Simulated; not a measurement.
CHN, SMILES `C#N` (charge 0, multiplicity 1).

Cartesian coordinates (Å):
SMILES: C#N
```xyz
3

C     -0.0265     0.0004     0.0000
N      1.1196    -0.0161     0.0000
H     -1.0931     0.0157     0.0000
```
Charge 0, multiplicity 1.

Frozen-core energies in cc-pVTZ from the program at a geometry from B3LYP-D3(BJ)/def2-TZVP; the HF reference has <S^2> = 0.00 and the T1 diagnostic is 0.014.

```tsv
level	energy (Ha)
HF	-92.90894
MP2	-93.25272
CCSD	-93.25715
```

Q: Estimate the energies of CCSD(T), CCSDT and CCSDT(Q), and give each level's difference from CCSDT(Q).

A: 
```tsv
level	energy (Ha)	difference from CCSDT(Q) (mHa)
MP2	-93.25272	23.48
CCSD	-93.25715	19.05
CCSD(T)	-93.27480	1.40
CCSDT	-93.27466	1.53
CCSDT(Q)	-93.27619	0.00
```
